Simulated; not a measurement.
# Molecular dynamics of C₂H₉N

input.yaml

```yaml
crystal:
  periodic: [false, false, false]
  atoms:
    - { symbol: C, position_ang: [-0.299269, -0.512499, -1.89695] }
    - { symbol: "N", position_ang: [0.520596, 0.727773, -1.676437] }
    - { symbol: H, position_ang: [-0.542973, -1.07684, -0.976851] }
    - { symbol: H, position_ang: [0.250894, -1.182636, -2.574407] }
    - { symbol: H, position_ang: [-1.243305, -0.229009, -2.386026] }
    - { symbol: H, position_ang: [1.358361, 0.398796, -1.122965] }
    - { symbol: H, position_ang: [-0.016943, 1.277838, -0.952058] }
    - { symbol: C, position_ang: [-0.005182, 0.119357, 2.316604] }
    - { symbol: H, position_ang: [-0.697377, 0.088975, 1.470366] }
    - { symbol: H, position_ang: [-0.486056, 0.620893, 3.160963] }
    - { symbol: H, position_ang: [0.897469, 0.6683, 2.033602] }
    - { symbol: H, position_ang: [0.263586, -0.900949, 2.604059] }
magnetization:
  spin_polarized: true
basis:
  gaussian: { orbitals: STO-3G }
hamiltonian:
  xc: pbe0
md:
  timestep: 0.5
  n_steps: 400
  ensemble: nvt_langevin
  temperature: 2000.0
  initial_velocities: maxwell_boltzmann
  seed: 457967
  friction: 0.01
```

Command:

```bash
$ dft run input.yaml --threads 1 --pin off --max-ram 2048MiB --backend cpu --events-out ev --progress --plain --runs-dir out
```

It starts from a relaxed structure.

Output, in part (step lines, the closing report, with atoms numbered from 0):

```
md step     0: t =     0.00 fs  T =  1833.3 K  F+E_penalty+E_count = -3660.45609679 eV  E_kin = 2.843720 eV  (21 SCF iters)
md step     1: t =     0.50 fs  T =  1813.3 K  F+E_penalty+E_count = -3660.31437661 eV  E_kin = 2.812681 eV  (25 SCF iters)
md step     2: t =     1.00 fs  T =  1542.9 K  F+E_penalty+E_count = -3659.93574085 eV  E_kin = 2.393258 eV  (25 SCF iters)
md step     3: t =     1.50 fs  T =  1246.3 K  F+E_penalty+E_count = -3659.48481707 eV  E_kin = 1.933238 eV  (25 SCF iters)
md step     4: t =     2.00 fs  T =  1062.7 K  F+E_penalty+E_count = -3659.15158419 eV  E_kin = 1.648451 eV  (24 SCF iters)
md step     5: t =     2.50 fs  T =   998.6 K  F+E_penalty+E_count = -3659.06023114 eV  E_kin = 1.548925 eV  (25 SCF iters)
md step     6: t =     3.00 fs  T =  1107.5 K  F+E_penalty+E_count = -3659.16299748 eV  E_kin = 1.717823 eV  (25 SCF iters)
md step     7: t =     3.50 fs  T =  1111.2 K  F+E_penalty+E_count = -3659.28974490 eV  E_kin = 1.723587 eV  (25 SCF iters)
[... lines left out ...]
md step   397: t =   198.50 fs  T =  1926.1 K  F+E_penalty+E_count = -3658.83057797 eV  E_kin = 2.987669 eV  (24 SCF iters)
md step   398: t =   199.00 fs  T =  1928.6 K  F+E_penalty+E_count = -3658.96017758 eV  E_kin = 2.991507 eV  (24 SCF iters)
md step   399: t =   199.50 fs  T =  1971.6 K  F+E_penalty+E_count = -3658.93595546 eV  E_kin = 3.058221 eV  (24 SCF iters)
md step   400: t =   200.00 fs  T =  1803.8 K  F+E_penalty+E_count = -3658.75304255 eV  E_kin = 2.797894 eV  (22 SCF iters)
Total energy: -3658.75306456 eV, -134.4566951309 hartree
Atom 0 at     0.173842     0.674947    -0.400774 Å, force    -2.045850    -2.553051    -0.987900 eV/Å
Atom 1 at     1.146453    -0.402965    -0.636540 Å, force    -0.865650    -0.479204     1.427400 eV/Å
Atom 2 at    -0.679007    -0.064146    -0.331483 Å, force    -0.431014     1.708080     1.359723 eV/Å
Atom 3 at    -0.205640     1.199209    -1.374709 Å, force     1.711346     0.756767     2.133958 eV/Å
Atom 4 at     0.472091     1.136829     0.595291 Å, force    -1.127682     0.412807    -1.720299 eV/Å
Atom 5 at     2.102981    -0.137739    -0.537317 Å, force     2.385294     0.955578    -0.495894 eV/Å
Atom 6 at     0.939081    -0.788814    -1.543821 Å, force     0.370509    -0.803839    -1.713348 eV/Å
Atom 7 at    -1.552676    -1.824237     3.692480 Å, force     2.740241     1.642580    -0.539892 eV/Å
Atom 8 at    -1.104940    -2.038802     4.705844 Å, force    -0.231413    -0.631410    -1.697415 eV/Å
Atom 9 at    -1.723276    -0.765348     3.726770 Å, force     0.715484     1.537142    -0.083812 eV/Å
Atom 10 at    -2.560304    -2.076825     3.618230 Å, force    -2.187460    -2.252107    -0.206511 eV/Å
Atom 11 at    -0.955878    -2.004581     2.712552 Å, force    -1.033805    -0.293343     2.523990 eV/Å
Dipole moment:     0.047315     0.195350    -0.209344 e Å
```

The steps, from the saved trajectory:

```tsv
time (fs)	T (K)	potential energy less start (eV)
0.0	1833	0.000
6.5	596	1.957
13.0	1169	1.355
19.5	1742	0.893
26.0	1153	1.656
32.5	1367	1.119
39.0	1756	1.162
45.5	1438	1.123
52.0	1388	1.400
58.5	1505	1.737
65.0	1880	1.475
71.5	1858	1.467
78.0	1735	1.475
84.5	1961	1.511
91.0	1537	1.525
97.5	1411	1.742
104.0	2091	0.913
110.5	1668	2.006
117.0	2133	1.221
123.5	2152	1.275
130.0	1763	1.527
136.5	1714	1.328
143.0	1657	1.412
149.5	1605	1.867
156.0	1479	1.901
162.5	1866	1.546
169.0	1958	1.931
175.5	2357	1.569
182.0	1673	2.152
188.5	1894	1.892
195.0	1826	1.539
```

The run went to its last step. A run of 0.2 ps of so small a system gives no equilibrium averages. Limits of this set-up: minimal basis.

The same pairs are bonded in the first frame and the last. Pairs count as bonded within 1.25 times the sum of covalent radii (0.12 Å more for H–H).

Last frame:

```xyz
12
Properties=species:S:1:pos:R:3
C 0.174 0.675 -0.401
N 1.147 -0.403 -0.636
H -0.679 -0.064 -0.332
H -0.206 1.199 -1.375
H 0.472 1.137 0.595
H 2.103 -0.138 -0.537
H 0.939 -0.789 -1.544
C -1.553 -1.824 3.692
H -1.105 -2.039 4.706
H -1.723 -0.765 3.727
H -2.560 -2.077 3.618
H -0.956 -2.005 2.713
```

Time of the run: 9.1 min on 1 thread of Arm Neoverse V2, with other jobs on the host, peak memory 0.1 GiB.
